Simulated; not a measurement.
Input (CCSD(T)/aug-cc-pVTZ):

Input:
```yaml
crystal:
  periodic: [false, false, false]
  atoms:
    - {symbol: C, position_ang: [-0.00000000, -0.00000000, -0.62581248]}
    - {symbol: N, position_ang: [0.00000000, 0.00000000, 0.53641070]}
basis:
  gaussian:
    orbitals: aug-cc-pVTZ
total_charge: 1
magnetization: {spin_polarized: true, initial_magnetization: 2}
correlation: {method: ccsd_t, electrons: outside_noble_gas}
```

Output:

```
Functional definition: HF
integrals: 0.14 GiB planned
553 factors; integrals over basis functions are off by at most 1.1e-3 eV
mean field: 0.15 GiB planned
mean field evaluation 1: about -2494.2553 eV, gradient 2.5e1 eV
mean field evaluation 2: about -2494.2609 eV, gradient 2.5e1 eV
mean field evaluation 4: about -2496.8091 eV, gradient 3.2e0 eV
mean field evaluation 8: about -2497.2583 eV, gradient 9.8e-1 eV
mean field evaluation 16: about -2497.3485 eV, gradient 1.2e-3 eV
mean field evaluation 32: about -2493.8845 eV, gradient 2.1e1 eV
mean field evaluation 64: about -2495.6943 eV, gradient 1.2e0 eV
mean field evaluation 96: about -2496.3077 eV, gradient 7.7e0 eV
mean field evaluation 128: about -2497.3487 eV, gradient 5.7e-1 eV
mean field evaluation 160: about -2495.3021 eV, gradient 5.1e0 eV
mean field evaluation 192: about -2496.3719 eV, gradient 3.1e0 eV
mean field evaluation 224: about -2495.8334 eV, gradient 1.3e0 eV
mean field evaluation 256: about -2497.3244 eV, gradient 5.4e-1 eV
mean field evaluation 288: about -2495.7385 eV, gradient 5.2e-4 eV
mean field evaluation 320: about -2497.2618 eV, gradient 1.0e0 eV
mean field evaluation 352: about -2495.6932 eV, gradient 1.8e0 eV
mean field evaluation 384: about -2497.3485 eV, gradient 2.1e-3 eV
mean field evaluation 416: about -2492.2488 eV, gradient 1.6e1 eV
mean field evaluation 448: about -2495.8052 eV, gradient 1.6e0 eV
mean field evaluation 480: about -2495.9228 eV, gradient 8.3e-1 eV
mean field evaluation 512: about -2495.7309 eV, gradient 1.0e-1 eV
mean field evaluation 544: about -2492.8543 eV, gradient 1.5e1 eV
mean field -2497.34849359 eV, -91.7758643758 hartree, gradient 2.9e-6 eV, S^2 2.129664; 12 other end points of the search recorded, 0 dependent functions left out
determinant -2497.34849359 eV, -91.7758643758 hartree, with singles and doubles -2504.39082616 eV, -92.0346653244 hartree
determinant -2496.12858219 eV, -91.7310334588 hartree, with singles and doubles -2502.64016782 eV, -91.9703298168 hartree
determinant -2495.73850174 eV, -91.7166982667 hartree, with singles and doubles -2503.41963680 eV, -91.9989747736 hartree
2 core orbitals not correlated
reference -2497.34849359 eV, -91.7758643758 hartree; 5, 3 occupied and 85, 87 virtual orbitals, 553 factors
second order -6.19946035 eV of doubles, -0.00000000 eV of singles
coupled cluster: 0.37 GiB planned
cycle   1  -6.98314560 eV  change   -6.7e-1 eV  update   2.5e-2
cycle   2  -7.01372757 eV  change   -3.1e-2 eV  update   9.7e-3
cycle   3  -7.02408261 eV  change   -1.0e-2 eV  update   6.3e-3
cycle   4  -7.04025162 eV  change   -1.6e-2 eV  update   4.4e-3
cycle   5  -7.04881688 eV  change   -8.6e-3 eV  update   2.0e-3
cycle   6  -7.05090289 eV  change   -2.1e-3 eV  update   7.8e-4
cycle   7  -7.05066493 eV  change    2.4e-4 eV  update   2.8e-4
cycle   8  -7.05066150 eV  change    3.4e-6 eV  update   1.5e-4
cycle   9  -7.05049101 eV  change    1.7e-4 eV  update   6.0e-5
cycle  10  -7.05044509 eV  change    4.6e-5 eV  update   2.7e-5
cycle  11  -7.05041513 eV  change    3.0e-5 eV  update   1.1e-5
cycle  12  -7.05040618 eV  change    9.0e-6 eV  update   5.2e-6
cycle  13  -7.05040280 eV  change    3.4e-6 eV  update   2.0e-6
coupled cluster: 0.38 GiB planned
perturbative correction -0.36286610 eV, -0.0133350834 hartree
Total energy: -2504.76176250 eV, -92.0482969833 hartree
```

This state (charge 1, triplet) is run at the relaxed geometry of the species with charge 0 and multiplicity 2.

The determinant is spin-contaminated: <S^2> is 2.13 against 2.00 for a pure state.
